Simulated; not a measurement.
**BH₆O₂+: geometry and frequencies at several levels**

The task, for BH₆O₂+: geometry and frequencies at several levels. Charge +1.

Computed with an electronic-structure code (the levels named in each step, unless a step's input says otherwise).

**1. The starting structure**

Bond lengths: O1–B2 1.521 Å, B2–O3 1.613 Å, O1–H4 0.968 Å, O1–H5 0.968 Å, B2–H6 1.173 Å, B2–H7 1.173 Å, O3–H8 0.968 Å, O3–H9 0.968 Å. Angles: O1–B2–O3 104.1°, O1–B2–H6 108.3°, O1–B2–H7 108.3°, O3–B2–H6 108.6°, O3–B2–H7 108.3°, H6–B2–H7 118.3°, B2–O1–H4 116.1°, B2–O1–H5 116.0°, H4–O1–H5 112.4°, B2–O3–H8 111.9°, B2–O3–H9 111.4°, H8–O3–H9 109.3°.

Structure file:

```xyz
9

O    -1.2515    0.1759    0.0471
B     0.0556   -0.3847    0.5870
O     1.1630    0.1103   -0.4757
H    -1.3462    1.1386    0.0756
H    -1.5610   -0.2003   -0.7893
H     0.2763    0.1235    1.6209
H     0.0013   -1.5556    0.5424
H     1.8039    0.7144   -0.0739
H     1.6334   -0.6381   -0.8697
```

**2. A rough first relaxation, PBE-D4/def2-SVP**

Input file input.yaml:

```yaml
crystal:
  periodic: [false, false, false]
  atoms:
    - { symbol: O, position_ang: [-1.2515, 0.17593, 0.04711] }
    - { symbol: B, position_ang: [0.05564, -0.38472, 0.58705] }
    - { symbol: O, position_ang: [1.16302, 0.11034, -0.47567] }
    - { symbol: H, position_ang: [-1.34625, 1.13859, 0.07563] }
    - { symbol: H, position_ang: [-1.56099, -0.20034, -0.78927] }
    - { symbol: H, position_ang: [0.27628, 0.12355, 1.62088] }
    - { symbol: H, position_ang: [0.00127, -1.55562, 0.54245] }
    - { symbol: H, position_ang: [1.80392, 0.71435, -0.07387] }
    - { symbol: H, position_ang: [1.63344, -0.63805, -0.86972] }
total_charge: 1
basis:
  gaussian: { orbitals: def2-SVP }
hamiltonian:
  xc: pbe
  dispersion: d4
relax:
  f_tol: 0.03
  max_steps: 200
```

On the command line:

```sh
> dft run input.yaml --threads 2 --pin off --max-ram 5120MiB --backend cpu --events-out ev --progress --plain --runs-dir out
```

The program printed, cut to the lines that bear on the results:

```text
Warning: RAYON_NUM_THREADS=2 ignored (pool sized by the plan → 2); use --threads N
[...]
Functional definition: PBE
[...]
788 factors; their error is unknown
[...]
mean field -4852.10148513 eV, -178.3114407061 hartree, gradient 5.2e-5 eV, S^2 0.000000; 0 other end points of the search recorded, 0 dependent functions left out
[...]
reference -4852.10151505 eV, -178.3114418056 hartree; 13, 13 occupied and 59, 59 virtual orbitals, 788 factors
relax step   1: F+E_penalty+E_count = -4852.17592047 eV  Δ(F+E_penalty+E_count) = +0.000e0 eV  max|allowed force component| = 9.208e-1 eV/Å  Δτ_max = 0.0000 Å  (24 SCF iters, accepted)
[...]
relax step   5: F+E_penalty+E_count = -4852.34100978 eV  Δ(F+E_penalty+E_count) = -2.405e-2 eV  max|allowed force component| = 1.059e-1 eV/Å  Δτ_max = 0.1005 Å  (25 SCF iters, accepted)
[...]
relax step   6: F+E_penalty+E_count = -4852.34234252 eV  Δ(F+E_penalty+E_count) = -1.333e-3 eV  max|allowed force component| = 1.708e-2 eV/Å  Δτ_max = 0.0144 Å  (26 SCF iters, accepted)
788 factors; their error is unknown
[...]
mean field -4852.26892634 eV, -178.3175940568 hartree, gradient 1.9e-5 eV, S^2 0.000000; 1 other end points of the search recorded, 0 dependent functions left out
[...]
reference -4852.26895661 eV, -178.3175951696 hartree; 13, 13 occupied and 59, 59 virtual orbitals, 788 factors
Total energy: -4852.34237280 eV, -178.3202931646 hartree
Atom 0 at    -1.139118     0.323824    -0.218946 Å, force    -0.007329     0.000902    -0.000162 eV/Å
Atom 1 at     0.088776    -0.335224     0.509360 Å, force     0.000504     0.008777    -0.013741 eV/Å
Atom 2 at     1.306468     0.054672    -0.406253 Å, force     0.006527    -0.001242     0.000815 eV/Å
Atom 3 at    -1.596116     1.051006     0.255163 Å, force    -0.001846     0.015603     0.012760 eV/Å
Atom 4 at    -1.807597    -0.285836    -0.598259 Å, force    -0.007076    -0.017076    -0.008090 eV/Å
Atom 5 at     0.232105     0.231755     1.568664 Å, force    -0.000940    -0.009002    -0.001399 eV/Å
Atom 6 at    -0.048214    -1.535609     0.442680 Å, force     0.000992     0.005093     0.007547 eV/Å
Atom 7 at     1.974975     0.659017    -0.018482 Å, force     0.006893     0.013177     0.010542 eV/Å
Atom 8 at     1.763552    -0.679575    -0.869336 Å, force     0.002276    -0.016233    -0.008272 eV/Å
Dipole moment:    -0.001721     0.160880    -0.252061 e Å
```

Run time: 14 s. Hardware: 2 threads of Intel Xeon at 2.50GHz (Skylake/Cascade Lake), shared host; peak memory 0.13 GiB.

The steps of the relaxation:

| step | E - E(step 1) (eV) | largest force component (eV/Å) |
| --- | --- | --- |
| 1 | 0.0000 | 0.9208 |
| 2 | -0.0871 | 0.3571 |
| 3 | -0.1091 | 0.2796 |
| 4 | -0.1410 | 0.3954 |
| 5 | -0.1651 | 0.1059 |
| 6 | -0.1664 | 0.0171 |

Step 1 is the start.

Before: Bond lengths: O1–B2 1.521 Å, B2–O3 1.613 Å, O1–H4 0.968 Å, O1–H5 0.968 Å, B2–H6 1.173 Å, B2–H7 1.173 Å, O3–H8 0.968 Å, O3–H9 0.968 Å. Angles: O1–B2–O3 104.1°, O1–B2–H6 108.3°, O1–B2–H7 108.3°, O3–B2–H6 108.6°, O3–B2–H7 108.3°, H6–B2–H7 118.3°, B2–O1–H4 116.1°, B2–O1–H5 116.0°, H4–O1–H5 112.4°, B2–O3–H8 111.9°, B2–O3–H9 111.4°, H8–O3–H9 109.3°.

After: Bond lengths: O1–B2 1.572 Å, B2–O3 1.573 Å, O1–H4 0.981 Å, O1–H5 0.981 Å, B2–H6 1.210 Å, B2–H7 1.210 Å, O3–H8 0.981 Å, O3–H9 0.981 Å. Angles: O1–B2–O3 103.4°, O1–B2–H6 107.6°, O1–B2–H7 107.6°, O3–B2–H6 107.6°, O3–B2–H7 107.5°, H6–B2–H7 121.8°, B2–O1–H4 116.8°, B2–O1–H5 116.8°, H4–O1–H5 109.3°, B2–O3–H8 116.8°, B2–O3–H9 116.7°, H8–O3–H9 109.3°.

**3. Relaxation, HF/STO-3G**

Input file input.yaml:

```yaml
crystal:
  periodic: [false, false, false]
  atoms:
    - { symbol: O, position_ang: [-1.13911794, 0.32382412, -0.21894595] }
    - { symbol: B, position_ang: [0.08877571, -0.33522448, 0.50935976] }
    - { symbol: O, position_ang: [1.30646803, 0.0546716, -0.40625349] }
    - { symbol: H, position_ang: [-1.59611648, 1.0510063, 0.25516254] }
    - { symbol: H, position_ang: [-1.80759733, -0.28583603, -0.59825882] }
    - { symbol: H, position_ang: [0.23210485, 0.23175487, 1.56866397] }
    - { symbol: H, position_ang: [-0.04821399, -1.53560851, 0.44268026] }
    - { symbol: H, position_ang: [1.97497519, 0.65901725, -0.01848234] }
    - { symbol: H, position_ang: [1.76355196, -0.67957513, -0.86933593] }
total_charge: 1
basis:
  gaussian: { orbitals: STO-3G }
hamiltonian:
  xc: hf
relax:
  f_tol: 0.002
  max_steps: 150
```

On the command line:

```sh
> dft run input.yaml --threads 2 --pin off --max-ram 5120MiB --backend cpu --events-out ev --progress --plain --runs-dir out
```

The program printed, cut to the lines that bear on the results:

```text
Warning: RAYON_NUM_THREADS=2 ignored (pool sized by the plan → 2); use --threads N
[...]
Functional definition: HF
[...]
308 factors; integrals over basis functions are off by at most 1.6e-5 eV
[...]
mean field -4773.60454999 eV, -175.4267315468 hartree, gradient 2.5e-5 eV, S^2 0.000000; 0 other end points of the search recorded, 0 dependent functions left out
[...]
reference -4773.60454999 eV, -175.4267315468 hartree; 13, 13 occupied and 8, 8 virtual orbitals, 308 factors
relax step   1: F+E_penalty+E_count = -4773.60454999 eV  Δ(F+E_penalty+E_count) = +0.000e0 eV  max|allowed force component| = 1.581e0 eV/Å  Δτ_max = 0.0000 Å  (24 SCF iters, accepted)
[...]
relax step   6: F+E_penalty+E_count = -4773.73085403 eV  Δ(F+E_penalty+E_count) = -1.987e-4 eV  max|allowed force component| = 2.293e-3 eV/Å  Δτ_max = 0.0040 Å  (20 SCF iters, accepted)
[...]
reference -4773.73085562 eV, -175.4313731929 hartree; 13, 13 occupied and 8, 8 virtual orbitals, 308 factors
Total energy: -4773.73085562 eV, -175.4313731929 hartree
Atom 0 at    -1.107044     0.305029    -0.197669 Å, force    -0.000998    -0.000077     0.000123 eV/Å
Atom 1 at     0.088793    -0.337830     0.513459 Å, force     0.000215     0.000066     0.000076 eV/Å
Atom 2 at     1.274750     0.042878    -0.379610 Å, force     0.001137    -0.000088    -0.000076 eV/Å
Atom 3 at    -1.563615     1.054516     0.240814 Å, force     0.000389    -0.001175    -0.000689 eV/Å
Atom 4 at    -1.775189    -0.281996    -0.611726 Å, force     0.000736     0.001023     0.000781 eV/Å
Atom 5 at     0.225274     0.191150     1.538551 Å, force    -0.000148     0.000290    -0.000033 eV/Å
Atom 6 at    -0.041612    -1.491121     0.466838 Å, force    -0.000157    -0.000034    -0.000322 eV/Å
Atom 7 at     1.942518     0.669446    -0.027532 Å, force    -0.000785    -0.001161    -0.000614 eV/Å
Atom 8 at     1.730954    -0.668042    -0.878536 Å, force    -0.000389     0.001157     0.000754 eV/Å
Dipole moment:    -0.001996     0.205457    -0.322008 e Å
```

Wall time 5.3 s (2 threads of Intel Xeon at 2.50GHz (Skylake/Cascade Lake), shared host); peak memory 0.097 GiB.

The steps of the relaxation:

| step | energy from step 1 (eV) | largest force component (eV/Å) |
| --- | --- | --- |
| 1 | 0.0000 | 1.5814 |
| 2 | -0.1184 | 0.5325 |
| 3 | -0.1252 | 0.1167 |
| 4 | -0.1261 | 0.0469 |
| 5 | -0.1260 | 0.0410 |
| 6 | -0.1263 | 0.0023 |
| 7 | -0.1263 | 0.0012 |

Step 1 is the start. Step 5 was tried and not accepted.

Before: Bond lengths: O1–B2 1.572 Å, B2–O3 1.573 Å, O1–H4 0.981 Å, O1–H5 0.981 Å, B2–H6 1.210 Å, B2–H7 1.210 Å, O3–H8 0.981 Å, O3–H9 0.981 Å. Angles: O1–B2–O3 103.4°, O1–B2–H6 107.6°, O1–B2–H7 107.6°, O3–B2–H6 107.6°, O3–B2–H7 107.5°, H6–B2–H7 121.8°, B2–O1–H4 116.8°, B2–O1–H5 116.8°, H4–O1–H5 109.3°, B2–O3–H8 116.8°, B2–O3–H9 116.7°, H8–O3–H9 109.3°.

After: Bond lengths: O1–B2 1.533 Å, B2–O3 1.533 Å, O1–H4 0.981 Å, O1–H5 0.981 Å, B2–H6 1.162 Å, B2–H7 1.162 Å, O3–H8 0.981 Å, O3–H9 0.981 Å. Angles: O1–B2–O3 103.2°, O1–B2–H6 108.1°, O1–B2–H7 108.1°, O3–B2–H6 108.1°, O3–B2–H7 108.1°, H6–B2–H7 120.1°, B2–O1–H4 118.4°, B2–O1–H5 118.4°, H4–O1–H5 109.2°, B2–O3–H8 118.4°, B2–O3–H9 118.4°, H8–O3–H9 109.2°.

**4. Frequencies, HF/STO-3G**

Input file input.yaml:

```yaml
crystal:
  periodic: [false, false, false]
  atoms:
    - { symbol: O, position_ang: [-1.10704384, 0.30502916, -0.1976689] }
    - { symbol: B, position_ang: [0.08879325, -0.33782979, 0.51345901] }
    - { symbol: O, position_ang: [1.27474964, 0.04287807, -0.3796104] }
    - { symbol: H, position_ang: [-1.56361495, 1.05451571, 0.2408142] }
    - { symbol: H, position_ang: [-1.7751887, -0.28199569, -0.61172577] }
    - { symbol: H, position_ang: [0.22527398, 0.19114983, 1.538551] }
    - { symbol: H, position_ang: [-0.04161153, -1.49112141, 0.46683811] }
    - { symbol: H, position_ang: [1.94251778, 0.66944573, -0.02753172] }
    - { symbol: H, position_ang: [1.73095437, -0.66804161, -0.87853554] }
total_charge: 1
basis:
  gaussian: { orbitals: STO-3G }
hamiltonian:
  xc: hf
phonons: {}
```

On the command line:

```sh
> dft run input.yaml --threads 2 --pin off --max-ram 5120MiB --backend cpu --events-out ev --progress --plain --runs-dir out
```

The program printed, cut to the lines that bear on the results:

```text
Warning: RAYON_NUM_THREADS=2 ignored (pool sized by the plan → 2); use --threads N
[...]
Functional definition: HF
[...]
308 factors; integrals over basis functions are off by at most 1.6e-5 eV
[...]
mean field -4773.73085592 eV, -175.4313732041 hartree, gradient 2.2e-5 eV, S^2 0.000000; 0 other end points of the search recorded, 0 dependent functions left out
[...]
reference -4773.73085592 eV, -175.4313732041 hartree; 13, 13 occupied and 8, 8 virtual orbitals, 308 factors
[...]
308 factors; integrals over basis functions are off by at most 1.6e-5 eV
[...]
mean field -4773.73061556 eV, -175.4313643711 hartree, gradient 9.5e-7 eV, S^2 0.000000; 0 other end points of the search recorded, 0 dependent functions left out
[...]
reference -4773.73061556 eV, -175.4313643711 hartree; 13, 13 occupied and 8, 8 virtual orbitals, 308 factors
[...]
308 factors; integrals over basis functions are off by at most 1.6e-5 eV
[...]
Atom 1 at     0.088793    -0.337830     0.513459 Å, force     0.000215     0.000067     0.000075 eV/Å
Atom 2 at     1.274750     0.042878    -0.379610 Å, force     0.001136    -0.000090    -0.000077 eV/Å
Atom 3 at    -1.563615     1.054516     0.240814 Å, force     0.000390    -0.001175    -0.000689 eV/Å
Atom 4 at    -1.775189    -0.281996    -0.611726 Å, force     0.000737     0.001022     0.000781 eV/Å
Atom 5 at     0.225274     0.191150     1.538551 Å, force    -0.000148     0.000289    -0.000033 eV/Å
Atom 6 at    -0.041612    -1.491121     0.466838 Å, force    -0.000156    -0.000034    -0.000321 eV/Å
Atom 7 at     1.942518     0.669446    -0.027532 Å, force    -0.000786    -0.001161    -0.000614 eV/Å
Atom 8 at     1.730954    -0.668042    -0.878536 Å, force    -0.000390     0.001157     0.000754 eV/Å
Dipole moment:    -0.001996     0.205457    -0.322008 e Å
Vibrations: 133.64 285.41 414.94 542.68 633.57 838.33 954.40 986.26 1002.49 1301.15 1333.39 1443.14 1453.28 2015.32 2028.76 3188.17 3341.72 4244.86 4248.75 4435.62 4436.70 cm⁻¹, zero-point energy 2.433971 eV
```

Run time: 25 s. Hardware: 2 threads of Intel Xeon at 2.50GHz (Skylake/Cascade Lake), shared host; peak memory 0.077 GiB.

Harmonic frequencies (cm⁻¹; negative: imaginary): 134, 285, 415, 543, 634, 838, 954, 986, 1002, 1301, 1333, 1443, 1453, 2015, 2029, 3188, 3342, 4245, 4249, 4436, 4437.

**5. Relaxation, HF/6-31G***

Input file input.yaml:

```yaml
crystal:
  periodic: [false, false, false]
  atoms:
    - { symbol: O, position_ang: [-1.13911794, 0.32382412, -0.21894595] }
    - { symbol: B, position_ang: [0.08877571, -0.33522448, 0.50935976] }
    - { symbol: O, position_ang: [1.30646803, 0.0546716, -0.40625349] }
    - { symbol: H, position_ang: [-1.59611648, 1.0510063, 0.25516254] }
    - { symbol: H, position_ang: [-1.80759733, -0.28583603, -0.59825882] }
    - { symbol: H, position_ang: [0.23210485, 0.23175487, 1.56866397] }
    - { symbol: H, position_ang: [-0.04821399, -1.53560851, 0.44268026] }
    - { symbol: H, position_ang: [1.97497519, 0.65901725, -0.01848234] }
    - { symbol: H, position_ang: [1.76355196, -0.67957513, -0.86933593] }
total_charge: 1
basis:
  gaussian: { orbitals: "6-31G*" }
hamiltonian:
  xc: hf
relax:
  f_tol: 0.002
  max_steps: 150
```

On the command line:

```sh
> dft run input.yaml --threads 2 --pin off --max-ram 5120MiB --backend cpu --events-out ev --progress --plain --runs-dir out
```

The program printed, cut to the lines that bear on the results:

```text
Warning: RAYON_NUM_THREADS=2 ignored (pool sized by the plan → 2); use --threads N
[...]
Functional definition: HF
[...]
645 factors; integrals over basis functions are off by at most 4.1e-4 eV
[...]
mean field -4834.46180295 eV, -177.6631943424 hartree, gradient 7.4e-5 eV, S^2 0.000000; 0 other end points of the search recorded, 0 dependent functions left out
[...]
reference -4834.46180295 eV, -177.6631943424 hartree; 13, 13 occupied and 44, 44 virtual orbitals, 645 factors
relax step   1: F+E_penalty+E_count = -4834.46180295 eV  Δ(F+E_penalty+E_count) = +0.000e0 eV  max|allowed force component| = 1.449e0 eV/Å  Δτ_max = 0.0000 Å  (23 SCF iters, accepted)
[...]
relax step   5: F+E_penalty+E_count = -4834.54796773 eV  Δ(F+E_penalty+E_count) = -4.482e-4 eV  max|allowed force component| = 2.021e-2 eV/Å  Δτ_max = 0.0062 Å  (22 SCF iters, accepted)
[...]
reference -4834.54800175 eV, -177.6663620899 hartree; 13, 13 occupied and 44, 44 virtual orbitals, 645 factors
Total energy: -4834.54800175 eV, -177.6663620899 hartree
Atom 0 at    -1.141106     0.310497    -0.197767 Å, force     0.001910    -0.000491     0.000676 eV/Å
Atom 1 at     0.088969    -0.355557     0.541259 Å, force     0.000059     0.000441    -0.000874 eV/Å
Atom 2 at     1.308783     0.040857    -0.384917 Å, force    -0.001869    -0.000332     0.000799 eV/Å
Atom 3 at    -1.577340     1.051722     0.222129 Å, force    -0.001120    -0.000273    -0.000866 eV/Å
Atom 4 at    -1.785140    -0.261149    -0.615462 Å, force    -0.000869     0.001009     0.000130 eV/Å
Atom 5 at     0.229543     0.209296     1.568454 Å, force    -0.000180    -0.000547     0.000442 eV/Å
Atom 6 at    -0.045735    -1.525891     0.463013 Å, force     0.000090    -0.000185     0.000731 eV/Å
Atom 7 at     1.952336     0.664092    -0.048103 Å, force     0.000874    -0.000500    -0.000894 eV/Å
Atom 8 at     1.744520    -0.649837    -0.884017 Å, force     0.001104     0.000878    -0.000144 eV/Å
Dipole moment:    -0.001575     0.162422    -0.254569 e Å
```

Wall time 9.7 s (2 threads of Intel Xeon at 2.50GHz (Skylake/Cascade Lake), shared host); peak memory 0.11 GiB.

Relaxation path:

| step | energy from step 1 (eV) | largest force component (eV/Å) |
| --- | --- | --- |
| 1 | 0.0000 | 1.4490 |
| 2 | -0.0785 | 0.4654 |
| 3 | -0.0850 | 0.0526 |
| 4 | -0.0857 | 0.0921 |
| 5 | -0.0862 | 0.0202 |
| 6 | -0.0862 | 0.0019 |

Step 1 is the start.

Before: Bond lengths: O1–B2 1.572 Å, B2–O3 1.573 Å, O1–H4 0.981 Å, O1–H5 0.981 Å, B2–H6 1.210 Å, B2–H7 1.210 Å, O3–H8 0.981 Å, O3–H9 0.981 Å. Angles: O1–B2–O3 103.4°, O1–B2–H6 107.6°, O1–B2–H7 107.6°, O3–B2–H6 107.6°, O3–B2–H7 107.5°, H6–B2–H7 121.8°, B2–O1–H4 116.8°, B2–O1–H5 116.8°, H4–O1–H5 109.3°, B2–O3–H8 116.8°, B2–O3–H9 116.7°, H8–O3–H9 109.3°.

After: Bond lengths: O1–B2 1.582 Å, B2–O3 1.582 Å, O1–H4 0.957 Å, O1–H5 0.957 Å, B2–H6 1.181 Å, B2–H7 1.181 Å, O3–H8 0.957 Å, O3–H9 0.957 Å. Angles: O1–B2–O3 102.7°, O1–B2–H6 107.3°, O1–B2–H7 107.3°, O3–B2–H6 107.3°, O3–B2–H7 107.3°, H6–B2–H7 123.1°, B2–O1–H4 118.4°, B2–O1–H5 118.4°, H4–O1–H5 110.3°, B2–O3–H8 118.4°, B2–O3–H9 118.4°, H8–O3–H9 110.3°.

**6. Frequencies, HF/6-31G***

Input file input.yaml:

```yaml
crystal:
  periodic: [false, false, false]
  atoms:
    - { symbol: O, position_ang: [-1.14110609, 0.31049719, -0.19776717] }
    - { symbol: B, position_ang: [0.08896884, -0.35555685, 0.54125934] }
    - { symbol: O, position_ang: [1.30878274, 0.0408568, -0.38491711] }
    - { symbol: H, position_ang: [-1.57733957, 1.05172188, 0.22212933] }
    - { symbol: H, position_ang: [-1.78513993, -0.26114861, -0.61546189] }
    - { symbol: H, position_ang: [0.22954283, 0.20929578, 1.56845444] }
    - { symbol: H, position_ang: [-0.04573477, -1.52589052, 0.46301263] }
    - { symbol: H, position_ang: [1.95233626, 0.66409176, -0.04810257] }
    - { symbol: H, position_ang: [1.74451969, -0.64983744, -0.884017] }
total_charge: 1
basis:
  gaussian: { orbitals: "6-31G*" }
hamiltonian:
  xc: hf
phonons: {}
```

On the command line:

```sh
> dft run input.yaml --threads 2 --pin off --max-ram 5120MiB --backend cpu --events-out ev --progress --plain --runs-dir out
```

The program printed, cut to the lines that bear on the results:

```text
Warning: RAYON_NUM_THREADS=2 ignored (pool sized by the plan → 2); use --threads N
[...]
Functional definition: HF
[...]
643 factors; integrals over basis functions are off by at most 3.6e-4 eV
[...]
mean field -4834.54800145 eV, -177.6663620790 hartree, gradient 6.4e-5 eV, S^2 0.000000; 0 other end points of the search recorded, 0 dependent functions left out
[...]
reference -4834.54800145 eV, -177.6663620790 hartree; 13, 13 occupied and 44, 44 virtual orbitals, 643 factors
[...]
643 factors; integrals over basis functions are off by at most 3.6e-4 eV
[...]
mean field -4834.54782543 eV, -177.6663556102 hartree, gradient 8.3e-7 eV, S^2 0.000000; 0 other end points of the search recorded, 0 dependent functions left out
[...]
reference -4834.54782543 eV, -177.6663556102 hartree; 13, 13 occupied and 44, 44 virtual orbitals, 643 factors
[...]
643 factors; integrals over basis functions are off by at most 3.6e-4 eV
[...]
Atom 1 at     0.088969    -0.355557     0.541259 Å, force     0.000060     0.000434    -0.000863 eV/Å
Atom 2 at     1.308783     0.040857    -0.384917 Å, force    -0.001865    -0.000328     0.000798 eV/Å
Atom 3 at    -1.577340     1.051722     0.222129 Å, force    -0.001117    -0.000272    -0.000866 eV/Å
Atom 4 at    -1.785140    -0.261149    -0.615462 Å, force    -0.000864     0.001009     0.000132 eV/Å
Atom 5 at     0.229543     0.209296     1.568454 Å, force    -0.000179    -0.000544     0.000440 eV/Å
Atom 6 at    -0.045735    -1.525891     0.463013 Å, force     0.000089    -0.000184     0.000727 eV/Å
Atom 7 at     1.952336     0.664092    -0.048103 Å, force     0.000868    -0.000502    -0.000893 eV/Å
Atom 8 at     1.744520    -0.649837    -0.884017 Å, force     0.001102     0.000878    -0.000145 eV/Å
Dipole moment:    -0.001575     0.162422    -0.254569 e Å
Vibrations: 116.92 309.11 372.17 470.13 536.92 684.47 722.96 726.58 842.89 1166.33 1187.54 1282.41 1291.91 1831.32 1845.33 2771.08 2882.38 3955.93 3966.34 4049.17 4051.58 cm⁻¹, zero-point energy 2.173658 eV
```

It took 53 s on 2 threads of Intel Xeon at 2.50GHz (Skylake/Cascade Lake), shared host; peak memory 0.1 GiB.

Harmonic frequencies (cm⁻¹; negative: imaginary): 117, 309, 372, 470, 537, 684, 723, 727, 843, 1166, 1188, 1282, 1292, 1831, 1845, 2771, 2882, 3956, 3966, 4049, 4052.

(Continued in part 2 of 2.)
